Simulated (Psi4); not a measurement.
**One shape, several levels: singlet CH3O+**

We compute a comparison of 5 runs (BLYP/def2-TZVPP, M06-2X/def2-TZVPP, SVWN5/def2-TZVPP, TPSS/def2-TZVPP, revPBE/def2-TZVPP) of singlet CH3O+. 

The results are computed with Psi4 1.11.

## (1) The molecule

CH3O+ has 5 atoms, charge +1, and is taken as a singlet. As SMILES of the parent species, `[CH2]O`. Geometry: relaxed at PBE0-D4/def2-TZVP. This is one conformer, not always the lowest. That shape belongs to the parent species and isn't relaxed for this state.

Bond lengths: C1–O2 1.357 Å, C1–H3 1.080 Å, C1–H4 1.084 Å, O2–H5 0.960 Å. Angles: C1–O2–H5 109.6°, O2–C1–H3 113.9°, O2–C1–H4 119.2°, H3–C1–H4 121.2°.

## (2) Energy and forces at BLYP/def2-TZVPP (run 1)

Input file job.json:

```json
{
  "schema_name": "qcschema_input",
  "schema_version": 1,
  "molecule": {
    "schema_name": "qcschema_molecule",
    "schema_version": 2,
    "symbols": ["C", "O", "H", "H", "H"],
    "geometry": [-0.61831839, -0.59261811, 0.03817247, 0.50909222, 1.70207632, 0.22714508, -2.59875137, -0.50361201, -0.44635331, 0.51835188, -2.22912094, -0.43463701, 2.28373402, 1.48400193, 0.53743811],
    "molecular_charge": 1,
    "molecular_multiplicity": 1,
    "fix_symmetry": "c1",
    "fix_com": true,
    "fix_orientation": true
  },
  "driver": "gradient",
  "model": {
    "method": "blyp",
    "basis": "def2-TZVPP"
  },
  "keywords": {
    "puream": true,
    "e_convergence": 1e-09,
    "d_convergence": 1e-08,
    "scf_type": "pk",
    "dft_radial_points": 99,
    "dft_spherical_points": 590,
    "scf_properties": ["MULLIKEN_CHARGES", "QUADRUPOLE", "LOWDIN_CHARGES"]
  }
}
```

Started as:

```
psi4 --qcschema job.json -n 1 --memory 1600MB
```

stdout:

```text
[...]
  Running in c1 symmetry.
[...]
  Nuclear repulsion =   35.444448540295475
[...]
  Multiplicity = 1
[...]
  Nalpha       = 8
  Nbeta        = 8
[...]
    Number of basis functions: 104
[...]
   @RKS iter   1:  -114.71348781565358   -4.64681e-02   4.46604e-03 DIIS/ADIIS
[...]
   @RKS iter  10:  -114.79176064330728   -3.44471e-11   4.89900e-09 DIIS
[...]
    Orbital Energies [Eh]
    ---------------------
    Doubly Occupied:
       1A    -19.173852     2A    -10.348483     3A     -1.309655
       4A     -0.936334     5A     -0.807758     6A     -0.734063
       7A     -0.674275     8A     -0.632081
[...]
  @RKS Final Energy:  -114.79176064330728
   => Energetics <=
    Nuclear Repulsion Energy =             35.4444485402954754
    One-Electron Energy =                -220.6443505463492443
    Two-Electron Energy =                  85.1334805038321463
    DFT Exchange-Correlation Energy =     -14.7253391410856498
    Empirical Dispersion Energy =           0.0000000000000000
    VV10 Nonlocal Energy =                  0.0000000000000000
    Total Energy =                       -114.7917606433072848
[...]
  -Total Gradient:
     Atom            X                  Y                   Z
    ------   -----------------  -----------------  -----------------
       1       -0.038193396513    -0.083301416079     0.034715240091
       2        0.063146156438     0.075701461579    -0.006042810352
       3        0.012562562506    -0.001136897177    -0.011387156912
       4       -0.006987316170     0.010702115015    -0.016048336923
       5       -0.030528628462    -0.001965580842    -0.001236860367
[...]
```

The result, in JSON:

```text
{
 "driver": "gradient",
 "model": {
  "method": "blyp",
  "basis": "def2-TZVPP"
 },
 "success": true,
 "return_result": [-0.03819339651259093, -0.08330141607932631, 0.03471524009091012, 0.06314615643764188, 0.07570146157860569, -0.006042810351599058, 0.012562562505928798, -0.0011368971765387571, -0.01138715691188899, -0.006987316169894842, 0.010702115014844138, -0.01604833692349948, -0.030528628461543306, -0.001965580842216503, -0.0012368603667841371],
 "properties": {
  "calcinfo_nbasis": 104,
  "calcinfo_nmo": 104,
  "calcinfo_nalpha": 8,
  "calcinfo_nbeta": 8,
  "calcinfo_natom": 5,
  "nuclear_repulsion_energy": 35.444448540295475,
  "return_energy": -114.79176064330728,
  "return_gradient": [-0.03819339651259093, -0.08330141607932631, 0.03471524009091012, 0.06314615643764188, 0.07570146157860569, -0.006042810351599058, 0.012562562505928798, -0.0011368971765387571, -0.01138715691188899, -0.006987316169894842, 0.010702115014844138, -0.01604833692349948, -0.030528628461543306, -0.001965580842216503, -0.0012368603667841371],
  "scf_one_electron_energy": -220.64435054634924,
  "scf_two_electron_energy": 85.13348050383215,
  "scf_xc_energy": -14.72533914108565,
  "scf_dipole_moment": [0.26379928061263674, -0.35883962005038583, 0.06352327255465862],
  "scf_total_energy": -114.79176064330728,
  "scf_total_gradient": [-0.03819339651259093, -0.08330141607932631, 0.03471524009091012, 0.06314615643764188, 0.07570146157860569, -0.006042810351599058, 0.012562562505928798, -0.0011368971765387571, -0.01138715691188899, -0.006987316169894842, 0.010702115014844138, -0.01604833692349948, -0.030528628461543306, -0.001965580842216503, -0.0012368603667841371],
  "scf_iterations": 10
 }
}
```

Run time: 36 s. Hardware: 1 thread of AMD EPYC 7R43 (Zen 3), shared host; peak memory 0.64 GiB.

## (3) Energy and gradient at M06-2X/def2-TZVPP (run 2)

Input file calc.py:

```python
import psi4

psi4.set_memory('1600 MB')
psi4.set_num_threads(1)
psi4.core.set_output_file('ch3o.out', False)

m = psi4.geometry("""
1 1
C     -0.61831839    -0.59261811     0.03817247
O      0.50909222     1.70207632     0.22714508
H     -2.59875137    -0.50361201    -0.44635331
H      0.51835188    -2.22912094    -0.43463701
H      2.28373402     1.48400193     0.53743811
units au
symmetry c1
""")

options = {'puream': True, 'e_convergence': 1e-09, 'd_convergence': 1e-08, 'scf_type': 'pk', 'dft_radial_points': 99, 'dft_spherical_points': 590}
psi4.set_options(options)

E, wfn = psi4.gradient('m06-2x/def2-TZVPP', molecule=m, return_wfn=True)
psi4.oeprop(wfn, 'MAYER_INDICES', 'WIBERG_LOWDIN_INDICES', 'DIPOLE')
print('gradient / Eh bohr^-1')
print(E.np.round(6))
print(f'energy = {wfn.energy():.10f} Eh')
for k, v in sorted(psi4.core.scalar_variables().items()):
    print(f'{k:45s} {v:18.10f}')
```

Started as:

```
python calc.py
```

ch3o.out:

```text
[...]
  Running in c1 symmetry.
[...]
  Nuclear repulsion =   35.444448540295475
[...]
  Multiplicity = 1
[...]
  Nalpha       = 8
  Nbeta        = 8
[...]
    Number of basis functions: 104
[...]
   @RKS iter   1:  -114.72640682389671   -1.98056e-01   2.86387e-03 ADIIS/DIIS
[...]
   @RKS iter  10:  -114.75960458149197   -2.25242e-11   9.88721e-09 DIIS
[...]
    Orbital Energies [Eh]
    ---------------------
    Doubly Occupied:
       1A    -20.020816     2A    -10.992629     3A     -1.521939
       4A     -1.096419     5A     -0.945205     6A     -0.866421
       7A     -0.790340     8A     -0.759312
[...]
  @RKS Final Energy:  -114.75960458149197
   => Energetics <=
    Nuclear Repulsion Energy =             35.4444485402954754
    One-Electron Energy =                -220.5866897951453893
    Two-Electron Energy =                  77.4546264136456273
    DFT Exchange-Correlation Energy =      -7.0719897402876759
    Empirical Dispersion Energy =           0.0000000000000000
    VV10 Nonlocal Energy =                  0.0000000000000000
    Total Energy =                       -114.7596045814919705
[...]
  -Total Gradient:
     Atom            X                  Y                   Z
    ------   -----------------  -----------------  -----------------
       1       -0.049277247191    -0.107781243079     0.038058560790
       2        0.065598487450     0.104947112556    -0.006347574721
       3        0.009176037471    -0.000936300719    -0.013843755211
       4       -0.005335196691     0.007323490475    -0.018375766865
       5       -0.020157197287    -0.003553156738     0.000391281240
[...]
```

Standard output:

```text
gradient / Eh bohr^-1
[[-0.049277 -0.107781  0.038059]
 [ 0.065598  0.104947 -0.006348]
 [ 0.009176 -0.000936 -0.013844]
 [-0.005335  0.007323 -0.018376]
 [-0.020157 -0.003553  0.000391]]
energy = -114.7596045815 Eh
CURRENT ENERGY                                   -114.7596045815
CURRENT REFERENCE ENERGY                         -114.7596045815
DD SOLVATION ENERGY                                 0.0000000000
DFT FUNCTIONAL TOTAL ENERGY                      -114.7596045815
DFT TOTAL ENERGY                                 -114.7596045815
DFT VV10 ENERGY                                     0.0000000000
DFT XC ENERGY                                      -7.0719897403
GRID ELECTRONS ALPHA                                7.9999999808
GRID ELECTRONS BETA                                 7.9999999808
GRID ELECTRONS TOTAL                               15.9999999616
NUCLEAR REPULSION ENERGY                           35.4444485403
ONE-ELECTRON ENERGY                              -220.5866897951
PCM POLARIZATION ENERGY                             0.0000000000
PE ENERGY                                           0.0000000000
SCF ITERATION ENERGY                             -114.7596045815
SCF ITERATIONS                                     10.0000000000
SCF TOTAL ENERGY                                 -114.7596045815
TWO-ELECTRON ENERGY                                77.4546264136
XC GRID RADIAL POINTS                              99.0000000000
XC GRID SPHERICAL POINTS                          590.0000000000
XC GRID TOTAL POINTS                           281247.0000000000
```

It took 35 s on 1 thread of AMD EPYC 7R43 (Zen 3), shared host; peak memory 0.69 GiB.

Runs 3 to 4 aren't shown in full; the table further down has their settings and results.

## (4) Energy and gradient at revPBE/def2-TZVPP (run 5)

Input file ch3o.dat:

```
memory 1600 MB

molecule molecule1 {
  1 1
  C     -0.61831839    -0.59261811     0.03817247
  O      0.50909222     1.70207632     0.22714508
  H     -2.59875137    -0.50361201    -0.44635331
  H      0.51835188    -2.22912094    -0.43463701
  H      2.28373402     1.48400193     0.53743811
  units bohr
  symmetry c1
}

set {
  puream true
  e_convergence 1e-09
  d_convergence 1e-08
  scf_type pk
  dft_radial_points 99
  dft_spherical_points 590
}

E, wfn = gradient('revpbe/def2-TZVPP', return_wfn=True)
```

Started as:

```
psi4 -i ch3o.dat -o ch3o.out -n 1
```

ch3o.out:

```text
[...]
  Running in c1 symmetry.
[...]
  Nuclear repulsion =   35.444448540295475
[...]
  Multiplicity = 1
[...]
  Nalpha       = 8
  Nbeta        = 8
[...]
    Number of basis functions: 104
[...]
   @RKS iter   1:  -114.72756091979799   -6.69327e-02   3.88961e-03 ADIIS/DIIS
[...]
   @RKS iter  10:  -114.78669163059556   -1.85167e-11   4.00099e-09 DIIS
[...]
    Orbital Energies [Eh]
    ---------------------
    Doubly Occupied:
       1A    -19.163255     2A    -10.332838     3A     -1.318331
       4A     -0.942181     5A     -0.810391     6A     -0.735996
       7A     -0.677382     8A     -0.633802
[...]
  @RKS Final Energy:  -114.78669163059556
   => Energetics <=
    Nuclear Repulsion Energy =             35.4444485402954754
    One-Electron Energy =                -220.6109063610177827
    Two-Electron Energy =                  85.0981337871492940
    DFT Exchange-Correlation Energy =     -14.7183675970225387
    Empirical Dispersion Energy =           0.0000000000000000
    VV10 Nonlocal Energy =                  0.0000000000000000
    Total Energy =                       -114.7866916305955556
[...]
  -Total Gradient:
     Atom            X                  Y                   Z
    ------   -----------------  -----------------  -----------------
       1       -0.040920601014    -0.086225493157     0.033297650340
       2        0.063986232589     0.076002786226    -0.005975941096
       3        0.014615645508    -0.001444123661    -0.010805954511
       4       -0.008220102440     0.012462530286    -0.015551351479
       5       -0.029461714178    -0.000796059983    -0.000964535458
[...]
```

Wall time 38 s (1 thread of AMD EPYC 7R43 (Zen 3), shared host); peak memory 0.63 GiB.

## (5) All runs side by side

| run | level | task | energy (Eh) | HOMO energy (eV) | LUMO energy (eV) | HOMO–LUMO gap (eV) | wall time |
| --- | --- | --- | --- | --- | --- | --- | --- |
| 1 | BLYP/def2-TZVPP | gradient | -114.791761 | -17.20 | -12.14 | 5.05 | 36 s |
| 2 | M06-2X/def2-TZVPP | gradient | -114.759605 | -20.66 | -9.73 | 10.93 | 35 s |
| 3 | SVWN5/def2-TZVPP | gradient | -113.892303 | -17.28 | -12.50 | 4.78 | 29 s |
| 4 | TPSS/def2-TZVPP | energy | -114.834801 | -17.44 | -12.02 | 5.42 | 62 s |
| 5 | revPBE/def2-TZVPP | gradient | -114.786692 | -17.25 | -12.18 | 5.07 | 38 s |

## (6) Outcome

| quantity | value |
| --- | --- |
| run 5: total energy | -114.78669 Eh |
| run 5: HOMO energy | -17.25 eV |
| run 5: LUMO energy | -12.18 eV |
| run 5: HOMO–LUMO gap | 5.07 eV |
| run 5: largest force on an atom | 5.198 eV/Å |

What this shows: The HOMO–LUMO gap runs from 4.78 eV (SVWN5/def2-TZVPP) to 10.93 eV (M06-2X/def2-TZVPP). Totals of different functionals can't be ranked against each other. All runs together took 3.3 min, the longest 62 s.
